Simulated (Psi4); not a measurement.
**UTPSS/pcseg-3 (density fitting) run of BF2 (SMILES F[B]F)**

What is the energy difference between two shapes of BF2 at UTPSS/pcseg-3 (density fitting)? 

Program for the calculation: Psi4 1.11.

2 further runs of the same task are left out: 2 set aside as unsound or not needed.

## 1. The system as given

The species is BF2 (3 atoms), meant as a doublet with charge 0. As SMILES, `F[B]F`. The coordinates come from a PBE0-D4/def2-TZVP relaxation.

Bond lengths: F1–B2 1.306 Å, B2–F3 1.306 Å. Angles: F1–B2–F3 121.1°.

## 2. Energy and forces at UTPSS/pcseg-3 (density fitting)

File run.py:

```python
import psi4

psi4.set_memory(1600000000)
psi4.set_num_threads(1)
psi4.set_output_file('run.log', False)

molecule = psi4.geometry("""
0 2
F      0.513100    -1.044300     0.160000
B      0.279000     0.240500     0.181300
F     -0.802900     0.738900    -0.354600
symmetry c1
""")

psi4.set_options({
    'basis': 'pcseg-3',
    'reference': 'uks',
    'scf_type': 'df',
})

e_tot = psi4.gradient("tpss")
print('gradient / Eh bohr^-1')
print(e_tot.np.round(6))
for k, v in sorted(psi4.core.scalar_variables().items()):
    print(f'{k:45s} {v:18.10f}')
```

Started as:

```
$ python run.py
```

run.log:

```text
[...]
  Running in c1 symmetry.
[...]
  Nuclear repulsion =   55.302284297814481
[...]
  Multiplicity = 2
[...]
  Nalpha       = 12
  Nbeta        = 11
[...]
    Number of basis functions: 180
[...]
   @DF-UKS iter   1:  -224.61733702542907   -3.52661e-01   2.99558e-03 DIIS/ADIIS
[...]
   @DF-UKS iter  10:  -224.70141458221920   -3.45324e-11   8.55405e-09 DIIS
[...]
   @S^2 Observed:                7.520424913E-01
[...]
    Orbital Energies [Eh]
    ---------------------
    Alpha Occupied:
       1A    -24.454624     2A    -24.454610     3A     -6.725626
       4A     -1.192479     5A     -1.167803     6A     -0.549383
       7A     -0.508690     8A     -0.464513     9A     -0.462107
      10A     -0.412448    11A     -0.397835    12A     -0.221589
    Alpha Virtual:
      13A     -0.062330    14A      0.026044    15A      0.026217
      16A      0.041536    17A      0.055854    18A      0.170955
      19A      0.178392    20A      0.200448    21A      0.207907
      22A      0.218838    23A      0.240506    24A      0.244340
      25A      0.262444    26A      0.300181    27A      0.313982
[...]
  @DF-UKS Final Energy:  -224.70141458221920
   => Energetics <=
    Nuclear Repulsion Energy =             55.3022842978144809
    One-Electron Energy =                -421.1612714245267171
    Two-Electron Energy =                 166.1874236850184161
    DFT Exchange-Correlation Energy =     -25.0298511405253734
    Empirical Dispersion Energy =           0.0000000000000000
    VV10 Nonlocal Energy =                  0.0000000000000000
    Total Energy =                       -224.7014145822192006
[...]
 Multipole Moments:
 ------------------------------------------------------------------------------------
     Multipole            Electronic (a.u.)      Nuclear  (a.u.)        Total (a.u.)
 ------------------------------------------------------------------------------------
 L = 1.  Multiply by 2.5417464519 to convert [e a0] to [Debye]
 Dipole X            :          0.2151770           -0.1595680            0.0556091
 Dipole Y            :          0.1680793           -0.1247259            0.0433533
 Dipole Z            :         -0.0000000            0.0000000           -0.0000000
 Magnitude           :                                                    0.0705115
[...]
  -Total Gradient:
     Atom            X                  Y                   Z
    ------   -----------------  -----------------  -----------------
       1       -0.001803201919     0.010103442038    -0.000000000000
       2       -0.007337284889    -0.005777755116    -0.000000000000
       3        0.009334104485    -0.004174524543    -0.000000000000
[...]
```

The script printed:

```text
gradient / Eh bohr^-1
[[-0.001803  0.010103 -0.      ]
 [-0.007337 -0.005778 -0.      ]
 [ 0.009334 -0.004175 -0.      ]]
CURRENT ENERGY                                   -224.7014145822
CURRENT REFERENCE ENERGY                         -224.7014145822
DD SOLVATION ENERGY                                 0.0000000000
DFT FUNCTIONAL TOTAL ENERGY                      -224.7014145822
DFT TOTAL ENERGY                                 -224.7014145822
DFT VV10 ENERGY                                     0.0000000000
DFT XC ENERGY                                     -25.0298511405
GRID ELECTRONS ALPHA                               12.0000000027
GRID ELECTRONS BETA                                11.0000000409
GRID ELECTRONS TOTAL                               23.0000000436
NUCLEAR REPULSION ENERGY                           55.3022842978
ONE-ELECTRON ENERGY                              -421.1612714245
PCM POLARIZATION ENERGY                             0.0000000000
PE ENERGY                                           0.0000000000
SCF ITERATION ENERGY                             -224.7014145822
SCF ITERATIONS                                     10.0000000000
SCF TOTAL ENERGY                                 -224.7014145822
TWO-ELECTRON ENERGY                               166.1874236850
XC GRID RADIAL POINTS                              75.0000000000
XC GRID SPHERICAL POINTS                          302.0000000000
XC GRID TOTAL POINTS                            66692.0000000000
```

Wall time 18 s (1 thread of Intel Xeon 6975P-C (Granite Rapids), shared host); peak memory 1 GiB.

## 3. The distorted shape

File bf2.xyz:

```xyz
3
BF2
F      0.390644    -0.994987     0.220328
B      0.297638     0.243243     0.313204
F     -0.722182     0.719546    -0.263044
```

File run.py:

```python
import numpy as np
from ase.calculators.psi4 import Psi4
from ase.io import read

mol = read('bf2.xyz')
calc = Psi4(atoms=mol, method='tpss', basis='pcseg-3', memory='1600MB', num_threads=1, charge=0, multiplicity=2, label='psi4-calc', reference='uks')
calc.psi4.set_options({'scf_type': 'df'})
mol.calc = calc

forces = mol.get_forces()
print(f'energy: {mol.get_potential_energy():.6f} eV')
print('forces / eV A^-1')
print(np.round(forces, 5))
```

Started as:

```
$ python run.py
```

psi4-calc.dat:

```text
[...]
  Running in c1 symmetry.
[...]
  Nuclear repulsion =   58.363252321280910
[...]
  Multiplicity = 2
[...]
  Nalpha       = 12
  Nbeta        = 11
[...]
    Number of basis functions: 180
[...]
   @DF-UKS iter   1:  -224.59218620347653   -2.45564e-01   3.23698e-03 ADIIS/DIIS
[...]
   @DF-UKS iter  10:  -224.68993316442450   -1.12834e-11   5.97994e-09 DIIS
[...]
   @S^2 Observed:                7.518723006E-01
[...]
    Orbital Energies [Eh]
    ---------------------
    Alpha Occupied:
       1A    -24.451745     2A    -24.446338     3A     -6.707399
       4A     -1.212437     5A     -1.170739     6A     -0.554433
       7A     -0.511542     8A     -0.478114     9A     -0.473809
      10A     -0.411739    11A     -0.387704    12A     -0.223184
    Alpha Virtual:
      13A     -0.047881    14A      0.026004    15A      0.028310
      16A      0.043108    17A      0.062543    18A      0.166914
      19A      0.182648    20A      0.206063    21A      0.210257
      22A      0.222532    23A      0.240054    24A      0.246018
      25A      0.261666    26A      0.306035    27A      0.341124
[...]
  @DF-UKS Final Energy:  -224.68993316442450
   => Energetics <=
    Nuclear Repulsion Energy =             58.3632523212809105
    One-Electron Energy =                -427.1816861807942587
    Two-Electron Energy =                 169.2237881579936527
    DFT Exchange-Correlation Energy =     -25.0952874629048175
    Empirical Dispersion Energy =           0.0000000000000000
    VV10 Nonlocal Energy =                  0.0000000000000000
    Total Energy =                       -224.6899331644245024
[...]
 Multipole Moments:
 ------------------------------------------------------------------------------------
     Multipole            Electronic (a.u.)      Nuclear  (a.u.)        Total (a.u.)
 ------------------------------------------------------------------------------------
 L = 1.  Multiply by 2.5417464519 to convert [e a0] to [Debye]
 Dipole X            :          0.2333259           -0.1462340            0.0870919
 Dipole Y            :          0.1499530           -0.1202179            0.0297351
 Dipole Z            :          0.1633569           -0.1055753            0.0577815
 Magnitude           :                                                    0.1086641
[...]
  -Total Gradient:
     Atom            X                  Y                   Z
    ------   -----------------  -----------------  -----------------
       1       -0.025312847393     0.087054101220    -0.005145845921
       2       -0.023208485291    -0.041775343890    -0.019518145373
       3        0.048483240187    -0.045393852576     0.024626292397
[...]
```

The script printed:

```text
energy: -6114.124507 eV
forces / eV A^-1
[[ 1.30164 -4.4765   0.26461]
 [ 1.19343  2.14817  1.00366]
 [-2.49311  2.33425 -1.26633]]
```

Run time: 17 s. Hardware: 1 thread of Intel Xeon 6975P-C (Granite Rapids), shared host; peak memory 1 GiB.

## 4. Results

Level: UTPSS/pcseg-3 (density fitting).

| quantity | value |
| --- | --- |
| first shape: total energy | -224.70141 Eh |
| first shape: dipole moment | 0.18 D |
| first shape: HOMO energy (highest over α and β) | -6.03 eV |
| first shape: LUMO energy (lowest over α and β) | -3.44 eV |
| first shape: ⟨S²⟩ | 0.752 |
| first shape: largest force on an atom | 0.528 eV/Å |
| distorted shape: total energy | -224.68993 Eh |
| distorted shape: dipole moment | 0.28 D |
| distorted shape: HOMO energy (highest over α and β) | -6.07 eV |
| distorted shape: LUMO energy (lowest over α and β) | -3.50 eV |
| distorted shape: ⟨S²⟩ | 0.752 |
| distorted shape: largest force on an atom | 4.669 eV/Å |
| energy change with the atoms displaced | 0.312 eV |

With the atoms displaced the energy rises by 0.31 eV (30.1 kJ/mol). The first shape isn't relaxed at this level, so the change isn't measured from a minimum. The largest force (first shape) is 0.53 eV/Å: the shape isn't a stationary point for this species at this level.
